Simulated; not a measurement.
Relaxing Ba₂B

Computed with DFT PBE, scalar-relativistic, plane waves, PAW. Cutoff 420 eV, Γ-centred k mesh, Gaussian smearing, no spin polarisation in the final step.

Ba₂B was placed on the anti-CaCl2 structure type (Pnnm, No. 58), with B in place of Ca, Ba in place of Cl, at a guessed volume.

```xyz
6
Lattice="6.2861 0.0000 0.0000 0.0000 6.4775 0.0000 0.0000 0.0000 4.2310" Properties=species:S:1:pos:R:3 pbc="T T T"
Ba    1.4144    5.3439    2.1155
Ba    4.5574    4.3723    0.0000
Ba    4.8717    1.1336    2.1155
Ba    1.7287    2.1052    0.0000
B     3.1430    3.2387    2.1155
B     0.0000    0.0000    0.0000
```

Steps on the 4×4×4 mesh (6 atoms). 6 of 6 steps are shown, and the free energy counts from the last. Trial steps that were taken back and renewals of the plane-wave basis can be among the rows.

| step | ΔF (meV/atom) | V (Å³/atom) | P (GPa) | largest force component (eV/Å) |
| --- | --- | --- | --- | --- |
| 1 | 286.5 | 28.71 | 9.72 | 0.208 |
| 2 | 100.3 | 32.92 | 4.66 | 0.128 |
| 3 | 17.7 | 37.49 | 1.25 | 0.050 |
| 4 | 6.1 | 39.88 | 0.08 | 0.020 |
| 5 | 5.6 | 40.23 | -0.05 | 0.013 |
| 6 | 0.0 | 40.23 | 0.10 | 0.013 |

A final relaxation ran on a 6×6×8 mesh. The relaxed crystal, Pnnm (No. 58):

```
Ba B
1.0
     7.11627    0.00000    0.00000
     0.00000    7.21449    0.00000
     0.00000    0.00000    4.72448
Ba B
4 2
Direct
  0.19286 0.80899 0.50000
  0.69286 0.69101 0.00000
  0.80714 0.19101 0.50000
  0.30714 0.30899 0.00000
  0.50000 0.50000 0.50000
  0.00000 0.00000 0.00000
```

```json
{
  "Volume per atom": "40.43 Å³",
  "Density": "3.91 g/cm³",
  "Energy over the elements": "0.62 eV/atom",
  "Gap on the 6×6×8 mesh": "0 eV (a metal)"
}
```

Energies over the elements count from the elements' standard structures at the same level, with no empirical corrections.

The final run used a 6×6×8 mesh on its 6-atom cell and 0.10 eV smearing. For metals, differences of a few meV/atom aren't resolved.

A later test with randomly moved atoms came back to it.

Cost: 5 runs of about 3.7 core-minutes in all, on Intel Xeon 6975P-C (Granite Rapids) (shared hosts).